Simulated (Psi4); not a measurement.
# AlNH6 (SMILES [NH3+][AlH3-]): wB97X/aug-cc-pVDZ

Aim: the vertical electron affinity of AlNH6 at wB97X/aug-cc-pVDZ, from 2 runs. 

The results are computed with Psi4 1.11.

1 further run of the same task is left out (set aside as unsound or not needed).

### Step 1. The structure to begin with

AlNH6: 8 atoms, total charge 0, spin state singlet. As SMILES, `[NH3+][AlH3-]`. The shape is that of a PBE0-D4/def2-TZVP optimisation.

Bond lengths: N1–Al2 2.061 Å, N1–H3 1.015 Å, N1–H4 1.015 Å, N1–H5 1.015 Å, Al2–H6 1.603 Å, Al2–H7 1.603 Å, Al2–H8 1.603 Å. Some angles: N1–Al2–H6 99.3°, N1–Al2–H7 99.3°, N1–Al2–H8 99.3°, Al2–N1–H3 111.0°, Al2–N1–H4 111.0°, Al2–N1–H5 111.0°, H6–Al2–H7 117.5°, H6–Al2–H8 117.5°, H7–Al2–H8 117.5°, H3–N1–H4 107.9°.

### Step 2. Energy and gradient at wB97X/aug-cc-pVDZ

alh6n.xyz reads:

```xyz
8
AlH6N
N     -0.285300    -0.098100    -0.947700
Al     0.332200     0.091100     1.009300
H      0.208600     0.552800    -1.549700
H     -1.278900     0.088700    -1.035500
H     -0.112600    -1.036000    -1.294800
H     -0.061100     1.625500     1.256600
H      1.886900    -0.253000     0.823700
H     -0.597500    -1.028100     1.682600
```

run.py reads:

```python
import psi4

psi4.set_memory('1600 MB')
psi4.set_num_threads(1)
psi4.core.set_output_file('run.log', False)

with open('alh6n.xyz') as f:
    atoms = ''.join(f.readlines()[2:])
m = psi4.geometry('0 1\n' + atoms + 'symmetry c1')

psi4.set_options(dict(puream=True, e_convergence=1e-09, d_convergence=1e-08, scf_type='pk', dft_radial_points=99, dft_spherical_points=590))

E, wfn = psi4.gradient("wb97x/aug-cc-pVDZ", return_wfn=True)
psi4.oeprop(wfn, "WIBERG_LOWDIN_INDICES", "LOWDIN_CHARGES", "QUADRUPOLE")
print('gradient / Eh bohr^-1')
print(E.np.round(6))
print(f'energy = {wfn.energy():.10f} Eh')
```

The run is started by

```bash
$ python run.py
```

run.log:

```text
[...]
  Running in c1 symmetry.
[...]
  Nuclear repulsion =   62.106506519526519
[...]
  Multiplicity = 1
[...]
  Nalpha       = 13
  Nbeta        = 13
[...]
    Number of basis functions: 104
[...]
   @RKS iter   1:  -300.63361693035375   -5.92668e-01   5.47241e-03 DIIS/ADIIS
[...]
   @RKS iter  10:  -300.77980977977728   -3.01270e-12   1.62290e-09 DIIS
[...]
    Orbital Energies [Eh]
    ---------------------
    Doubly Occupied:
       1A    -56.023892     2A    -14.482873     3A     -4.200786
       4A     -2.754008     5A     -2.748673     6A     -2.748673
       7A     -1.076900     8A     -0.662818     9A     -0.662789
      10A     -0.563707    11A     -0.442305    12A     -0.363732
      13A     -0.363717
[...]
  @RKS Final Energy:  -300.77980977977728
   => Energetics <=
    Nuclear Repulsion Energy =             62.1065065195265191
    One-Electron Energy =                -538.1157755314106907
    Two-Electron Energy =                 195.3128922612377778
    DFT Exchange-Correlation Energy =     -20.0834330291308767
    Empirical Dispersion Energy =           0.0000000000000000
    VV10 Nonlocal Energy =                  0.0000000000000000
    Total Energy =                       -300.7798097797772812
[...]
  -Total Gradient:
     Atom            X                  Y                   Z
    ------   -----------------  -----------------  -----------------
       1        0.000534318523     0.000178007998     0.001912172178
       2       -0.001932573919    -0.000602373212    -0.006210992487
       3       -0.000697552870    -0.001210962126     0.002058692958
       4        0.002311539150    -0.000305987725     0.001047747209
       5       -0.000068747383     0.001966363283     0.001552733171
       6        0.000264407994    -0.000971177140    -0.000103922852
       7       -0.000990105350     0.000227525206     0.000174364040
       8        0.000605162606     0.000714344949    -0.000369543143
[...]
 Multipole Moments:
 ------------------------------------------------------------------------------------
     Multipole            Electronic (a.u.)      Nuclear  (a.u.)        Total (a.u.)
 ------------------------------------------------------------------------------------
 L = 1.  Multiply by 2.5417464519 to convert [e a0] to [Debye]
 Dipole X            :          0.1316283           -0.7651699           -0.6335416
 Dipole Y            :          0.0401401           -0.2343622           -0.1942221
 Dipole Z            :          0.4162602           -2.4248932           -2.0086330
 Magnitude           :                                                    2.1151132
 L = 2.  Multiply by 1.3450342976 to convert [e a0^2] to [Debye ang]
 Quadrupole XX       :        -45.1374946           26.4550074          -18.6824872
 Quadrupole XY       :         -2.3522128            2.5234881            0.1712753
[...]
```

On the terminal:

```text
gradient / Eh bohr^-1
[[ 5.340e-04  1.780e-04  1.912e-03]
 [-1.933e-03 -6.020e-04 -6.211e-03]
 [-6.980e-04 -1.211e-03  2.059e-03]
 [ 2.312e-03 -3.060e-04  1.048e-03]
 [-6.900e-05  1.966e-03  1.553e-03]
 [ 2.640e-04 -9.710e-04 -1.040e-04]
 [-9.900e-04  2.280e-04  1.740e-04]
 [ 6.050e-04  7.140e-04 -3.700e-04]]
energy = -300.7798097798 Eh
```

Wall time 68 s (1 thread of Intel Xeon Platinum 8259CL at 2.50GHz (Skylake/Cascade Lake), shared host); peak memory 0.88 GiB.

### Step 3. The doublet anion at the same level

alh6n.dat reads:

```
memory 1600 mb

molecule molecule1 {
  -1 2
  N     -0.53913886    -0.18538213    -1.79089345
  Al     0.62776702     0.17215405     1.90730058
  H      0.39419687     1.04464060    -2.92850858
  H     -2.41677074     0.16761871    -1.95681140
  H     -0.21278316    -1.95775627    -2.44681739
  H     -0.11546227     3.07174982     2.37462985
  H      3.56572422    -0.47810071     1.55656741
  H     -1.12911136    -1.94282743     3.17965318
  units bohr
  symmetry c1
}

set {
  basis aug-cc-pVDZ
  reference uks
  puream true
  e_convergence 1e-09
  d_convergence 1e-08
  scf_type pk
  dft_radial_points 99
  dft_spherical_points 590
  maxiter 200
}

e_tot, wfn = gradient("wb97x", return_wfn=True)
oeprop(wfn, "MAYER_INDICES", "DIPOLE", "MULLIKEN_CHARGES", title="WB97X")
```

The run is started by

```bash
$ psi4 -n 1 alh6n.dat alh6n.out
```

alh6n.out (excerpt; [...] marks lines left out):

```text
[...]
  Running in c1 symmetry.
[...]
  Nuclear repulsion =   62.106506500677312
[...]
  Multiplicity = 2
[...]
  Nalpha       = 14
  Nbeta        = 13
[...]
    Number of basis functions: 104
[...]
   @UKS iter   1:  -300.49637101348065   -4.55422e-01   6.55081e-03 ADIIS/DIIS
[...]
   @UKS iter  15:  -300.77009093006359   -3.18323e-11   7.46354e-09 DIIS
[...]
   @S^2 Observed:                7.507505230E-01
[...]
  @UKS Final Energy:  -300.77009093006359
   => Energetics <=
    Nuclear Repulsion Energy =             62.1065065006773125
    One-Electron Energy =                -541.7380747472898292
    Two-Electron Energy =                 198.9564949874371393
    DFT Exchange-Correlation Energy =     -20.0950176708881543
    Empirical Dispersion Energy =           0.0000000000000000
    VV10 Nonlocal Energy =                  0.0000000000000000
    Total Energy =                       -300.7700909300635885
[...]
  -Total Gradient:
     Atom            X                  Y                   Z
    ------   -----------------  -----------------  -----------------
       1       -0.005305032154    -0.001611963703    -0.016600257331
       2        0.003021569807     0.000916983193     0.009494974591
       3       -0.001518755197    -0.003427987768     0.007988410181
       4        0.007342349045    -0.000696398551     0.004952553591
       5        0.000374331532     0.006000641332     0.006478349429
       6       -0.000579463609    -0.002668117727    -0.004077032307
       7       -0.003526746383     0.000163096916    -0.003423415042
       8        0.000227471781     0.001323437783    -0.004712863376
[...]
 Multipole Moments:
 ------------------------------------------------------------------------------------
     Multipole            Electronic (a.u.)      Nuclear  (a.u.)        Total (a.u.)
[...]
  Mulliken Charges: (a.u.)
   Center  Symbol    Alpha    Beta     Spin     Total
       1     N     2.32352  3.46330 -1.13978  1.21318
       2    AL     7.72091  6.75981  0.96110 -1.48071
       3     H     0.92588  0.48952  0.43636 -0.41540
       4     H     0.92568  0.48959  0.43609 -0.41528
       5     H     0.92590  0.48956  0.43634 -0.41546
       6     H     0.39272  0.43608 -0.04336  0.17120
       7     H     0.39265  0.43605 -0.04340  0.17130
       8     H     0.39274  0.43608 -0.04334  0.17118
   Total alpha = 14.00000, Total beta = 13.00000, Total charge = -1.00000
[...]
```

It took 1.7 min on 1 thread of Intel Xeon Platinum 8259CL at 2.50GHz (Skylake/Cascade Lake), shared host; peak memory 0.87 GiB.

### Step 4. Summary of results

Level: wB97X/aug-cc-pVDZ.

| quantity | value |
| --- | --- |
| singlet AlNH6: total energy | -300.77981 Eh |
| singlet AlNH6: dipole moment | 5.38 D |
| singlet AlNH6: HOMO energy | -9.90 eV |
| singlet AlNH6: LUMO energy | 0.54 eV |
| singlet AlNH6: HOMO–LUMO gap | 10.43 eV |
| singlet AlNH6: largest force on an atom | 0.336 eV/Å |
| doublet anion: total energy | -300.77009 Eh |
| doublet anion: HOMO energy (highest over α and β) | 0.15 eV |
| doublet anion: LUMO energy (lowest over α and β) | 3.09 eV |
| doublet anion: ⟨S²⟩ | 0.751 |
| doublet anion: largest force on an atom | 0.900 eV/Å |
| vertical electron affinity (to the doublet anion) | -0.264 eV |

In words: The anion lies 0.26 eV (6.1 kcal/mol) above the neutral: the electron isn't bound at this level, and such a value depends on the basis. The largest force (singlet AlNH6) is 0.34 eV/Å: the shape isn't a stationary point for this species at this level. The HOMO (doublet anion) lies at positive energy, 0.15 eV; only total energies tell whether the electron is bound.
